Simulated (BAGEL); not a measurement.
**PH2F (phosphinous fluoride(8ci,9ci)): HF/STO-3G (density fitting with qzvpp-jkfit)**

What is the energy change on altering one bond length of PH2F (phosphinous fluoride(8ci,9ci)) at HF/STO-3G (density fitting with qzvpp-jkfit)? 

The calculation is run with BAGEL 1.2.2.

2 further runs of the same task are left out: 2 set aside as unsound or not needed. Runs told in other sessions of the task aren't counted.

## Step 1: The structure to begin with

PH2F: 4 atoms, total charge 0, spin state singlet. SMILES: `FP`. The shape is that of a GFN2-xTB optimisation.

Bond lengths: F1–P2 1.632 Å, P2–H3 1.406 Å, P2–H4 1.406 Å. Angles: F1–P2–H3 93.5°, F1–P2–H4 93.5°, H3–P2–H4 91.6°.

## Step 2: A single-point energy at HF/STO-3G (density fitting with qzvpp-jkfit)

File input.json:

```json
{ "bagel": [

{
  "title": "molecule",
  "basis": "sto-3g",
  "df_basis": "qzvpp-jkfit",
  "angstrom": "true",
  "geometry": [
    { "atom": "F", "xyz": [    1.160540,    0.668850,   -0.222660 ] },
    { "atom": "P", "xyz": [   -0.072030,   -0.369080,   -0.479670 ] },
    { "atom": "H", "xyz": [   -1.053910,    0.574260,   -0.129560 ] },
    { "atom": "H", "xyz": [   -0.034600,   -0.874030,    0.831900 ] }
  ]
},
{
  "title": "hf"
},
{
  "title": "print",
  "file": "orbitals.molden",
  "orbitals": "true"
}

]}
```

Started as:

```bash
$ BAGEL_NUM_THREADS=1 BAGEL input.json > input.out
```

What it wrote:

```text
* using 1 threads per process

  ===============================================================
  ===============================================================

  *** Geometry ***

  { "atom" : "F", "xyz" : [      2.193103,      1.263943,     -0.420766 ] },
  { "atom" : "P", "xyz" : [     -0.136117,     -0.697460,     -0.906445 ] },
  { "atom" : "H", "xyz" : [     -1.991601,      1.085194,     -0.244833 ] },
  { "atom" : "H", "xyz" : [     -0.065385,     -1.651677,      1.572063 ] },

  Number of auxiliary basis functions:      241

  Since a DF basis is specified, we compute 2- and 3-index integrals:
    o Being stored without compression. Storage requirement is 0.000 GB

  Number of basis functions:       16
  Number of electrons      :       26

    * METHOD: MOLECULE                             0.04

  *** RHF ***

  === Nuclear Repulsion ===
    59.6290175423

      * DIIS with orbital gradients will be used.

  === RHF iteration (sto-3g) ===
      0       -436.04205401          0.01864797           0.00
      1       -436.08402676          0.00327180           0.00
      2       -436.08548196          0.00100873           0.00
      3       -436.08569274          0.00010148           0.00
      4       -436.08569475          0.00001541           0.00
      5       -436.08569479          0.00000303           0.00
      6       -436.08569479          0.00000126           0.00
      7       -436.08569479          0.00000021           0.00
      8       -436.08569479          0.00000004           0.00
      9       -436.08569479          0.00000001           0.00
    * SCF iteration converged.

    * Permanent dipole moment:
           (    0.338252,     0.207500,    -0.045894) a.u.

    * METHOD: HF                                   0.06

    * METHOD: PRINT                                0.00

  ===============================================================
```

Run time: 0.22 s. Hardware: 1 thread of Arm Neoverse V1, shared host.

## Step 3: The distorted shape, same level

File hf.json:

```json
{ "bagel": [

{
  "title": "molecule",
  "basis": "sto-3g",
  "df_basis": "qzvpp-jkfit",
  "angstrom": true,
  "geometry": [
    { "atom": "F", "xyz": [    1.149311,    0.820340,   -0.616143 ] },
    { "atom": "P", "xyz": [   -0.083259,   -0.217590,   -0.873153 ] },
    { "atom": "H", "xyz": [   -1.065139,    0.725750,   -0.523043 ] },
    { "atom": "H", "xyz": [   -0.034600,   -0.874030,    0.831900 ] }
  ]
},
{
  "title": "hf"
},
{
  "title": "print",
  "file": "orbitals.molden",
  "orbitals": true
}

]}
```

Started as:

```bash
$ BAGEL_NUM_THREADS=1 BAGEL hf.json > hf.out
```

What it wrote:

```text
* using 1 threads per process

  ===============================================================
  ===============================================================

  *** Geometry ***

  { "atom" : "F", "xyz" : [      2.171883,      1.550218,     -1.164342 ] },
  { "atom" : "P", "xyz" : [     -0.157337,     -0.411186,     -1.650020 ] },
  { "atom" : "H", "xyz" : [     -2.012821,      1.371469,     -0.988408 ] },
  { "atom" : "H", "xyz" : [     -0.065385,     -1.651677,      1.572063 ] },

  Number of auxiliary basis functions:      241

  Since a DF basis is specified, we compute 2- and 3-index integrals:
    o Being stored without compression. Storage requirement is 0.000 GB

  Number of basis functions:       16
  Number of electrons      :       26

    * METHOD: MOLECULE                             0.04

  *** RHF ***

  === Nuclear Repulsion ===
    58.0301776212

      * DIIS with orbital gradients will be used.

  === RHF iteration (sto-3g) ===
      0       -435.96771924          0.02091602           0.00
      1       -436.01585196          0.00494177           0.00
      2       -436.01837367          0.00130414           0.00
      3       -436.01874693          0.00020195           0.00
      4       -436.01875507          0.00002731           0.00
      5       -436.01875518          0.00000520           0.00
      6       -436.01875518          0.00000201           0.00
      7       -436.01875518          0.00000044           0.00
      8       -436.01875518          0.00000010           0.00
      9       -436.01875518          0.00000002           0.00
     10       -436.01875518          0.00000000           0.00
    * SCF iteration converged.

    * Permanent dipole moment:
           (    0.337695,     0.092787,     0.146481) a.u.

    * METHOD: HF                                   0.06

    * METHOD: PRINT                                0.00

  ===============================================================
```

It took 0.22 s on 1 thread of Arm Neoverse V1, shared host.

## Step 4: Results

At HF/STO-3G (density fitting with qzvpp-jkfit):

| quantity | value |
| --- | --- |
| first shape: total energy | -436.08569 Eh |
| first shape: dipole moment | 1.02 D |
| first shape: HOMO energy | -8.18 eV |
| first shape: LUMO energy | 11.37 eV |
| first shape: HOMO–LUMO gap | 19.55 eV |
| distorted shape: total energy | -436.01876 Eh |
| distorted shape: dipole moment | 0.96 D |
| distorted shape: HOMO energy | -7.86 eV |
| distorted shape: LUMO energy | 8.06 eV |
| distorted shape: HOMO–LUMO gap | 15.93 eV |
| energy change with the P2–H4 bond stretched from 1.406 to 1.828 Å | 1.822 eV |

What this shows: With the P2–H4 bond stretched from 1.406 to 1.828 Å the energy rises by 1.82 eV (42 kcal/mol). The first shape isn't relaxed at this level, so the change isn't measured from a minimum. The minimal basis adds a large error of its own.
